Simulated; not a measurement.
Geometry (Å), basis STO-3G:
```xyz
9

C     -0.00527    -0.07818     0.25668
C      0.21433    -0.71945    -0.90441
C     -0.06418     0.73771    -1.00647
C     -0.11661    -0.06504     1.60843
H      0.43553    -1.62494    -1.43935
H      0.75052     1.42464    -1.23461
H     -1.03194     1.07391    -1.37802
H      0.01553    -0.97202     2.18421
H     -0.33927     0.84820     2.14240
```

Output of a run of the program:

```
Functional definition: PBE0
integrals: 0.01 GiB planned
342 factors; integrals over basis functions are off by at most 4.2e-5 eV
mean field: 0.12 GiB planned
mean field evaluation 1: about -4168.9624 eV, gradient 4.6e0 eV
mean field evaluation 2: about -4169.1462 eV, gradient 3.8e0 eV
mean field evaluation 4: about -4169.2705 eV, gradient 5.9e-1 eV
mean field evaluation 8: about -4169.1962 eV, gradient 5.0e-2 eV
mean field evaluation 16: about -4169.1962 eV, gradient 6.2e-5 eV
mean field -4169.19619364 eV, -153.2151341337 hartree, gradient 6.2e-5 eV, S^2 0.801895; 0 other end points of the search recorded, 0 dependent functions left out
reference -4169.19621083 eV, -153.2151347652 hartree; 15, 14 occupied and 10, 11 virtual orbitals, 342 factors
Total energy: -4169.19621083 eV, -153.2151347652 hartree
```

Write an input that produces this run.

One answer among several that fit: 
Input:
```yaml
crystal:
  periodic: [false, false, false]
  atoms:
    - {symbol: C, position_ang: [-0.00526853, -0.07818118, 0.25668291]}
    - {symbol: C, position_ang: [0.21432733, -0.71945097, -0.90441436]}
    - {symbol: C, position_ang: [-0.06417696, 0.73770674, -1.00647025]}
    - {symbol: C, position_ang: [-0.11661065, -0.06504015, 1.60843093]}
    - {symbol: H, position_ang: [0.43553374, -1.62494026, -1.43935488]}
    - {symbol: H, position_ang: [0.75052162, 1.42463687, -1.23460956]}
    - {symbol: H, position_ang: [-1.03194270, 1.07391313, -1.37801979]}
    - {symbol: H, position_ang: [0.01552548, -0.97202136, 2.18420501]}
    - {symbol: H, position_ang: [-0.33926529, 0.84820500, 2.14240385]}
basis:
  gaussian:
    orbitals: STO-3G
hamiltonian:
  xc: {name: PBE0}
magnetization: {spin_polarized: true, initial_magnetization: 1}
```
